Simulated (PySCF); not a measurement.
# C2H6B (SMILES [BH]CC): UPBE0/def2-TZVP

What is the vertical ionisation energy of C2H6B at UPBE0/def2-TZVP? Input form: a Python script.

Program for the calculation: PySCF 2.14.0.

**1. The molecule**

C2H6B has 9 atoms, charge 0, and is taken as a doublet. SMILES: `[BH]CC`. The shape is that of a PBE0-D4/def2-TZVP optimisation. This is one conformer, not always the lowest.

Bond lengths: B1–C2 1.537 Å, C2–C3 1.524 Å, B1–H4 1.197 Å, C2–H5 1.103 Å, C2–H6 1.103 Å, C3–H7 1.093 Å, C3–H8 1.092 Å, C3–H9 1.092 Å. Some angles: B1–C2–C3 119.1°, B1–C2–H5 105.7°, B1–C2–H6 105.7°, C3–C2–H5 110.9°, C3–C2–H6 110.9°, C2–B1–H4 127.6°, C2–C3–H7 111.8°, C2–C3–H8 110.9°, C2–C3–H9 110.9°, H5–C2–H6 103.0°.

**2. The energy at UPBE0/def2-TZVP**

Input file mol.xyz:

```xyz
9

B     -1.415300     0.517300    -0.623600
C      0.077500     0.346900    -0.300600
C      0.504700    -0.731500     0.688600
H     -1.915600     1.307200    -1.370300
H      0.580700     0.211000    -1.273200
H      0.428600     1.341200     0.024500
H      1.588300    -0.746200     0.828800
H      0.197300    -1.721000     0.344100
H      0.042200    -0.571000     1.664600
```

Input file calc.py:

```python
from pyscf import gto, dft

system = gto.M(
    atom='mol.xyz',
    verbose=3,
    spin=1,
    basis='def2-tzvp',
    max_memory=1860,
)

myscf = dft.UKS(system, xc='pbe0')
myscf.grids.level = 6
myscf.conv_tol = 1e-10
myscf.kernel()
if not myscf.converged:
    myscf = myscf.newton().run(myscf.mo_coeff, myscf.mo_occ)

e_tot = myscf.e_tot
print('E = %.10f Eh' % e_tot)
```

Launch:

```bash
$ OMP_NUM_THREADS=1 python calc.py
```

The program printed:

```text
converged SCF energy = -104.473570561934  <S^2> = 0.75204557  2S+1 = 2.0020445
E = -104.4735705619 Eh
```

It took 75 s on 1 thread of Arm Neoverse V1, shared host; peak memory 0.77 GiB.

**3. The singlet cation, same level**

Input file geometry.xyz:

```xyz
9

B     -1.415300     0.517300    -0.623600
C      0.077500     0.346900    -0.300600
C      0.504700    -0.731500     0.688600
H     -1.915600     1.307200    -1.370300
H      0.580700     0.211000    -1.273200
H      0.428600     1.341200     0.024500
H      1.588300    -0.746200     0.828800
H      0.197300    -1.721000     0.344100
H      0.042200    -0.571000     1.664600
```

Input file run.py:

```python
from pyscf import gto, dft

mol = gto.M(
    atom='geometry.xyz',
    verbose=3,
    charge=1,
    basis='def2-tzvp',
    spin=0,
    max_memory=1860,
)

mf = dft.RKS(mol, xc='pbe0')
mf.grids.level = 6
mf.conv_tol = 1e-10
mf.kernel()
if not mf.converged:
    mf = mf.newton().run(mf.mo_coeff, mf.mo_occ)

etot = mf.e_tot
print('E = %.10f Eh' % etot)
```

Launch:

```bash
$ OMP_NUM_THREADS=1 python run.py
```

The program printed:

```text
converged SCF energy = -104.182065774073
E = -104.1820657741 Eh
```

Wall time 38 s (1 thread of Arm Neoverse V1, shared host); peak memory 0.74 GiB.

**4. What came out**

Level: UPBE0/def2-TZVP.

| quantity | value |
| --- | --- |
| doublet C2H6B: total energy | -104.47357 Eh |
| doublet C2H6B: dipole moment | 1.21 D |
| doublet C2H6B: HOMO energy (highest over α and β) | -5.44 eV |
| doublet C2H6B: LUMO energy (lowest over α and β) | -1.52 eV |
| doublet C2H6B: ⟨S²⟩ | 0.752 |
| singlet cation: total energy | -104.18207 Eh |
| singlet cation: HOMO energy | -15.44 eV |
| singlet cation: LUMO energy | -10.13 eV |
| singlet cation: HOMO–LUMO gap | 5.31 eV |
| vertical ionisation energy (to the singlet cation) | 7.932 eV |

In words: Removing an electron at fixed nuclei costs 7.93 eV (765 kJ/mol). Only the singlet of the ionised species was computed; a triplet could lie lower. Mulliken charges (doublet C2H6B) run from -0.33 on C3 to +0.13 on H5; they depend strongly on the basis. Mulliken charges (singlet cation) run from -0.38 on C3 to +0.39 on B1.
